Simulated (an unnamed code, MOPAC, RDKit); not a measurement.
Species: pyridine, C5H5N (charge 0, singlet). SMILES: c1ccncc1

Atoms: N1, C2, C3, C4, C5, C6, H7, H8, H9, H10, H11. Bonds: N1-C3, N1-C4, C2-C5, C2-C6, C2-H7, C3-C6, C3-H8, C4-C5, C4-H9, C5-H10, C6-H11.

Bond lengths (Å) and angles (degrees) optimised at UFF with RDKit; MMFF94 with RDKit; AM1 with MOPAC; PM3 with MOPAC; HF/6-31G* with the unnamed code; MP2/6-31G* with the unnamed code, each started from the B3LYP-D3(BJ)/def2-TZVP structure (unnamed code) of the last column. A row stands for all coordinates that are equal there; 9 of 14 kinds are shown. 6-31G* holds six Cartesian d functions. No wavenumbers were computed at UFF, MMFF94, MP2/6-31G*, so these may be saddle points.

| coordinate | UFF | MMFF94 | AM1 | PM3 | HF/6-31G* | MP2/6-31G* | B3LYP-D3(BJ)/def2-TZVP |
|---|---|---|---|---|---|---|---|
| N1-C3 | 1.361 | 1.351 | 1.347 | 1.353 | 1.321 | 1.345 | 1.333 |
| C2-C5 | 1.397 | 1.391 | 1.396 | 1.392 | 1.384 | 1.394 | 1.388 |
| C2-H7 | 1.082 | 1.086 | 1.099 | 1.095 | 1.075 | 1.087 | 1.083 |
| C3-C6 | 1.398 | 1.386 | 1.407 | 1.395 | 1.385 | 1.396 | 1.390 |
| C3-H8 | 1.082 | 1.086 | 1.105 | 1.096 | 1.076 | 1.089 | 1.085 |
| C5-H10 | 1.082 | 1.084 | 1.097 | 1.094 | 1.074 | 1.086 | 1.082 |
| C3-N1-C4 | 121.6 | 116.6 | 117.2 | 119.6 | 117.7 | 116.7 | 117.5 |
| N1-C3-C6 | 120.0 | 123.8 | 123.5 | 121.5 | 123.6 | 123.8 | 123.5 |
| C5-C2-C6 | 119.8 | 119.3 | 118.9 | 119.3 | 118.6 | 118.4 | 118.6 |

Mean signed difference of all 11 bond lengths from B3LYP-D3(BJ)/def2-TZVP: UFF 0.007 Å, MMFF94 0.004 Å, AM1 0.015 Å, PM3 0.011 Å, HF/6-31G* -0.008 Å, MP2/6-31G* 0.006 Å.
